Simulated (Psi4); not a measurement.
**C2H5B (SMILES BC=C): wB97X/6-311+G(d,p)**

Aim: the vertical electron affinity of C2H5B at wB97X/6-311+G**, from 2 runs. 

The calculation is run with Psi4 1.11.

4 further runs of the same task are left out: 1 that didn't finish, 3 set aside as unsound or not needed.

## (1) The structure to begin with

C2H5B has 8 atoms, charge 0, and is taken as a singlet. As SMILES, `BC=C`. The shape is that of a PBE0-D4/def2-TZVP optimisation.

Bond lengths: B1–C2 1.534 Å, C2–C3 1.339 Å, B1–H4 1.199 Å, B1–H5 1.197 Å, C2–H6 1.089 Å, C3–H7 1.086 Å, C3–H8 1.087 Å. Angles: B1–C2–C3 120.5°, B1–C2–H6 121.7°, C3–C2–H6 117.7°, C2–B1–H4 118.7°, C2–B1–H5 122.0°, C2–C3–H7 120.6°, C2–C3–H8 123.0°, H4–B1–H5 119.3°, H7–C3–H8 116.4°.

## (2) The energy at wB97X/6-311+G(d,p)

The input, input.dat:

```
memory 1.6 GB

molecule {
  B
  C 1 1.534493
  C 2 1.339262 1 120.51062
  H 1 1.198574 2 118.69677 3 -0.03842
  H 1 1.196673 4 119.29494 2 179.99234
  H 2 1.088618 3 117.7423 1 179.98237
  H 3 1.086421 2 120.59647 6 -179.99903
  H 3 1.087241 7 116.43976 2 -179.99719
  symmetry c1
}

set globals {
  basis 6-311+G**
  puream true
  e_convergence 1e-09
  d_convergence 1e-08
  scf_type pk
  dft_radial_points 99
  dft_spherical_points 590
}

e, wfn = energy("wb97x", return_wfn=True)
oeprop(wfn, "WIBERG_LOWDIN_INDICES", "MULLIKEN_CHARGES", "DIPOLE", title="WB97X")
print_variables()
```

The run is started by

```
$ psi4 input.dat output.dat -n 1
```

output.dat:

```text
[...]
  Running in c1 symmetry.
[...]
  Nuclear repulsion =   58.087438547500277
[...]
  Multiplicity = 1
[...]
  Nalpha       = 11
  Nbeta        = 11
[...]
    Number of basis functions: 96
[...]
   @RKS iter   1:  -103.87253258009237   -8.28730e-01   5.36495e-03 ADIIS/DIIS
[...]
   @RKS iter  11:  -104.01588101086134   -4.36273e-12   3.60273e-09 DIIS
[...]
    Orbital Energies [Eh]
    ---------------------
    Doubly Occupied:
       1A    -10.282194     2A    -10.247061     3A     -6.834913
       4A     -0.906627     5A     -0.714679     6A     -0.623328
       7A     -0.568427     8A     -0.512708     9A     -0.435845
      10A     -0.431975    11A     -0.398160
[...]
  @RKS Final Energy:  -104.01588101086134
   => Energetics <=
    Nuclear Repulsion Energy =             58.0874385475002768
    One-Electron Energy =                -252.8355837789113707
    Two-Electron Energy =                 102.0560284335263361
    DFT Exchange-Correlation Energy =     -11.3237642129765774
    Empirical Dispersion Energy =           0.0000000000000000
    VV10 Nonlocal Energy =                  0.0000000000000000
    Total Energy =                       -104.0158810108613352
[...]
 Multipole Moments:
 ------------------------------------------------------------------------------------
     Multipole            Electronic (a.u.)      Nuclear  (a.u.)        Total (a.u.)
 ------------------------------------------------------------------------------------
 L = 1.  Multiply by 2.5417464519 to convert [e a0] to [Debye]
 Dipole X            :         -0.0000261           -0.0000651           -0.0000913
 Dipole Y            :          0.5747465           -0.7472842           -0.1725377
 Dipole Z            :         -0.3290289            0.7721819            0.4431531
 Magnitude           :                                                    0.4755564
[...]
  Mulliken Charges: (a.u.)
   Center  Symbol    Alpha    Beta     Spin     Total
       1     B     2.48366  2.48366  0.00000  0.03268
       2     C     3.06523  3.06523  0.00000 -0.13045
       3     C     3.14575  3.14575  0.00000 -0.29151
       4     H     0.51209  0.51209  0.00000 -0.02418
       5     H     0.50864  0.50864  0.00000 -0.01727
       6     H     0.43127  0.43127  0.00000  0.13746
       7     H     0.42687  0.42687  0.00000  0.14626
       8     H     0.42649  0.42649  0.00000  0.14702
   Total alpha = 11.00000, Total beta = 11.00000, Total charge =  0.00000
[...]
```

Wall time 30 s (1 thread of AMD EPYC 7R43 (Zen 3), shared host); peak memory 0.84 GiB.

## (3) The doublet anion at the same level

The input, calc.py:

```python
import psi4

psi4.set_memory('1600 MB')
psi4.set_num_threads(1)
psi4.set_output_file('psi4.out', False)

mol = psi4.geometry("""
-1 2
B     -1.17011842     1.65596700    -1.31128096
C      0.60849181     0.51684010     0.67557709
C      0.86832915    -1.99233825     0.87966751
H     -2.31756012     0.25681378    -2.67358452
H     -1.44148309     3.88962328    -1.53710323
H      1.69584022     1.69980865     1.96021291
H     -0.17517761    -3.25505325    -0.35791413
H      2.10572182    -2.87956467     2.25916758
units bohr
symmetry c1
""")

psi4.set_options({
    'basis': '6-311+G**',
    'reference': 'uks',
    'puream': True,
    'e_convergence': 1e-09,
    'd_convergence': 1e-08,
    'scf_type': 'pk',
    'dft_radial_points': 99,
    'dft_spherical_points': 590,
    'maxiter': 100,
})

e = psi4.energy('WB97X')
print('E =', round(e, 9))
```

The run is started by

```
$ python calc.py
```

psi4.out:

```text
[...]
  Running in c1 symmetry.
[...]
  Nuclear repulsion =   58.087442239665663
[...]
  Multiplicity = 2
[...]
  Nalpha       = 12
  Nbeta        = 11
[...]
    Number of basis functions: 96
[...]
   @UKS iter   1:  -103.69422895590436   -6.50426e-01   7.66748e-03 ADIIS/DIIS
[...]
   @UKS iter  16:  -104.01835160326959   -6.56541e-12   5.56894e-09 DIIS
[...]
   @S^2 Observed:                7.695206150E-01
[...]
    Orbital Energies [Eh]
    ---------------------
    Alpha Occupied:
       1A    -10.037982     2A    -10.028466     3A     -6.567054
       4A     -0.683931     5A     -0.497741     6A     -0.403368
       7A     -0.348036     8A     -0.292634     9A     -0.207210
      10A     -0.206460    11A     -0.195939    12A     -0.007757
    Alpha Virtual:
      13A      0.191807    14A      0.206203    15A      0.212696
      16A      0.217699    17A      0.239003    18A      0.252060
      19A      0.281447    20A      0.285809    21A      0.299146
      22A      0.331237    23A      0.339253    24A      0.366011
      25A      0.368938    26A      0.408503    27A      0.425966
[...]
  @UKS Final Energy:  -104.01835160326959
   => Energetics <=
    Nuclear Repulsion Energy =             58.0874422396656627
    One-Electron Energy =                -257.8613665839461078
    Two-Electron Energy =                 107.1661715454762174
    DFT Exchange-Correlation Energy =     -11.4105988044653781
    Empirical Dispersion Energy =           0.0000000000000000
    VV10 Nonlocal Energy =                  0.0000000000000000
    Total Energy =                       -104.0183516032695934
[...]
 Multipole Moments:
 ------------------------------------------------------------------------------------
     Multipole            Electronic (a.u.)      Nuclear  (a.u.)        Total (a.u.)
 ------------------------------------------------------------------------------------
 L = 1.  Multiply by 2.5417464519 to convert [e a0] to [Debye]
 Dipole X            :          0.4242687            0.2925249            0.7167935
 Dipole Y            :          0.2365659           -0.9903121           -0.7537462
 Dipole Z            :          0.4928393            0.2973398            0.7901791
 Magnitude           :                                                    1.3062577
[...]
```

Standard output:

```text
E = -104.018351603
```

Run time: 60 s. Hardware: 1 thread of AMD EPYC 7R43 (Zen 3), shared host; peak memory 0.85 GiB.

## (4) Summary of results

Level: wB97X/6-311+G**.

```
                                         quantity          value
                      singlet C2H5B: total energy  -104.01588 Eh
                     singlet C2H5B: dipole moment         1.21 D
                       singlet C2H5B: HOMO energy      -10.83 eV
                       singlet C2H5B: LUMO energy        0.09 eV
                     singlet C2H5B: HOMO–LUMO gap       10.92 eV
                      doublet anion: total energy  -104.01835 Eh
doublet anion: HOMO energy (highest over α and β)       -0.21 eV
 doublet anion: LUMO energy (lowest over α and β)        5.22 eV
                              doublet anion: ⟨S²⟩          0.770
vertical electron affinity (to the doublet anion)       0.067 eV
```

In words: At fixed nuclei the extra electron is bound by 0.07 eV (6.5 kJ/mol). Mulliken charges (singlet C2H5B) run from -0.29 on C3 to +0.15 on H8; in a basis this large or diffuse they mean little.
